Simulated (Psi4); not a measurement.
# SF2 (sulfur difluoride): HF/STO-3G

Aim: the vertical singlet–triplet gap of SF2 (sulfur difluoride) at HF/STO-3G, from 2 runs. 

The calculation is run with Psi4 1.11.

## (1) The structure to begin with

SF2 has 3 atoms, charge 0, and is taken as a singlet. SMILES: `FSF`. The coordinates come from a PBE0-D4/def2-TZVP relaxation.

Bond lengths: F1–S2 1.590 Å, S2–F3 1.590 Å. Angles: F1–S2–F3 98.6°.

## (2) The energy at HF/STO-3G

Contents of job.py:

```python
import psi4

psi4.set_memory(1600000000)
psi4.set_num_threads(1)
psi4.set_output_file('output.dat', False)

mol = psi4.geometry("""
0 1
F
S 1 1.590365
F 2 1.59036 1 98.62365
symmetry c1
""")

psi4.set_options({
    'basis': 'STO-3G',
    'puream': True,
    'e_convergence': 1e-09,
    'd_convergence': 1e-08,
    'scf_type': 'pk',
})

E, wfn = psi4.energy('scf', molecule=mol, return_wfn=True)
psi4.oeprop(wfn, 'LOWDIN_CHARGES', 'DIPOLE', 'MAYER_INDICES')
print(f'total energy {E:.8f} hartree = {E * 27.211386:.5f} eV')
```

Run with:

```bash
python job.py
```

output.dat:

```text
[...]
  Running in c1 symmetry.
[...]
  Nuclear repulsion =  113.601138216877061
[...]
  Multiplicity = 1
[...]
  Nalpha       = 17
  Nbeta        = 17
[...]
    Number of basis functions: 19
[...]
   @RHF iter   1:  -589.11049385580827   -1.01766e+00   1.21048e-02 ADIIS/DIIS
[...]
   @RHF iter   9:  -589.16887094109711   -5.57066e-12   7.69566e-09 DIIS
[...]
    Orbital Energies [Eh]
    ---------------------
    Doubly Occupied:
       1A    -90.869897     2A    -25.923883     3A    -25.923724
       4A     -8.764559     5A     -6.397287     6A     -6.394680
       7A     -6.390418     8A     -1.531080     9A     -1.482723
      10A     -0.839504    11A     -0.564997    12A     -0.561564
      13A     -0.553783    14A     -0.502137    15A     -0.464028
      16A     -0.401822    17A     -0.266762
[...]
  @RHF Final Energy:  -589.16887094109711
   => Energetics <=
    Nuclear Repulsion Energy =            113.6011382168770609
    One-Electron Energy =               -1049.8743203482749777
    Two-Electron Energy =                 347.1043111903007912
    Total Energy =                       -589.1688709410971114
[...]
 Multipole Moments:
 ------------------------------------------------------------------------------------
     Multipole            Electronic (a.u.)      Nuclear  (a.u.)        Total (a.u.)
 ------------------------------------------------------------------------------------
 L = 1.  Multiply by 2.5417464519 to convert [e a0] to [Debye]
 Dipole X            :          0.4789630           -0.6890614           -0.2100984
 Dipole Y            :          0.4118008           -0.5924411           -0.1806404
 Dipole Z            :          0.0000000            0.0000000            0.0000000
 Magnitude           :                                                    0.2770781
[...]
```

The script printed:

```text
total energy -589.16887094 hartree = -16032.10157 eV
```

Wall time 1.4 s (1 thread of Intel Xeon Platinum 8488C (Sapphire Rapids), shared host); peak memory 0.18 GiB.

## (3) The triplet, same level

Contents of f2s.xyz:

```xyz
3
F2S
F      0.440140     1.116450     0.365400
S     -0.601990     0.126530    -0.315250
F      0.161840    -1.242970    -0.050150
```

Contents of run.py:

```python
import psi4

psi4.set_memory(1600000000)
psi4.set_num_threads(1)
psi4.set_output_file('output.dat', False)

with open('f2s.xyz') as f:
    atoms = ''.join(f.readlines()[2:])
geom = psi4.geometry('0 3\n' + atoms + 'symmetry c1\nno_reorient\nno_com')

options = {'basis': 'STO-3G', 'reference': 'uhf', 'puream': True, 'e_convergence': 1e-09, 'd_convergence': 1e-08, 'scf_type': 'pk', 'maxiter': 100}
psi4.set_options(options)

E, wfn = psi4.energy('scf', molecule=geom, return_wfn=True)
psi4.oeprop(wfn, 'QUADRUPOLE', 'MAYER_INDICES', 'WIBERG_LOWDIN_INDICES', title='SCF')
print(f'scf energy: {E:.10f} Eh')
```

Run with:

```bash
python run.py
```

output.dat:

```text
[...]
  Running in c1 symmetry.
[...]
  Nuclear repulsion =  113.601141047721853
[...]
  Multiplicity = 3
[...]
  Nalpha       = 18
  Nbeta        = 16
[...]
    Number of basis functions: 19
[...]
   @UHF iter   1:  -588.89985382882548   -8.07024e-01   1.19291e-02 ADIIS/DIIS
[...]
   @UHF iter  16:  -588.96182903231090   -2.27374e-13   1.35589e-09 DIIS
[...]
   @S^2 Observed:                2.056113267E+00
[...]
    Orbital Energies [Eh]
    ---------------------
    Alpha Occupied:
       1A    -90.880772     2A    -25.852675     3A    -25.852530
       4A     -8.780012     5A     -6.423207     6A     -6.419596
       7A     -6.399030     8A     -1.530962     9A     -1.481965
      10A     -0.891868    11A     -0.628394    12A     -0.575478
      13A     -0.533789    14A     -0.483511    15A     -0.459496
      16A     -0.429166    17A     -0.323131    18A     -0.063577
    Alpha Virtual:
      19A      0.366965
    Beta Occupied:
[...]
  @UHF Final Energy:  -588.96182903231090
   => Energetics <=
    Nuclear Repulsion Energy =            113.6011410477218533
    One-Electron Energy =               -1050.4479384642193054
    Two-Electron Energy =                 347.8849683841864930
    Total Energy =                       -588.9618290323110159
  UHF NO Occupations:
  HONO-2 :   16  A 1.9715383
  HONO-1 :   17  A 1.0000000
[...]
 Multipole Moments:
 ------------------------------------------------------------------------------------
     Multipole            Electronic (a.u.)      Nuclear  (a.u.)        Total (a.u.)
 ------------------------------------------------------------------------------------
 L = 1.  Multiply by 2.5417464519 to convert [e a0] to [Debye]
 Dipole X            :          7.6600285           -7.9633437           -0.3033152
 Dipole Y            :         -1.6101594            1.6739194            0.0637600
 Dipole Z            :          4.0113132           -4.1701531           -0.1588399
 Magnitude           :                                                    0.3482751
 L = 2.  Multiply by 1.3450342976 to convert [e a0^2] to [Debye ang]
 Quadrupole XX       :        -41.6252939           27.7739925          -13.8513015
 Quadrupole XY       :         -5.1477792            4.9758204           -0.1719588
[...]
```

On the terminal:

```text
scf energy: -588.9618290323 Eh
```

Wall time 1.4 s (1 thread of Intel Xeon Platinum 8488C (Sapphire Rapids), shared host); peak memory 0.18 GiB.

## (4) What came out

At HF/STO-3G:

| quantity | value |
| --- | --- |
| singlet: total energy | -589.16887 Eh |
| singlet: dipole moment | 0.70 D |
| singlet: HOMO energy | -7.26 eV |
| singlet: LUMO energy | 10.56 eV |
| singlet: HOMO–LUMO gap | 17.82 eV |
| triplet: total energy | -588.96183 Eh |
| triplet: dipole moment | 0.89 D |
| triplet: HOMO energy (highest over α and β) | -1.73 eV |
| triplet: LUMO energy (lowest over α and β) | 4.83 eV |
| triplet: ⟨S²⟩ | 2.056 |
| vertical energy of the triplet above the singlet | 5.634 eV |

What this shows: At this shape the triplet lies 5.63 eV (544 kJ/mol) above the singlet. In a minimal basis such a difference can be off by several eV, whatever the method.
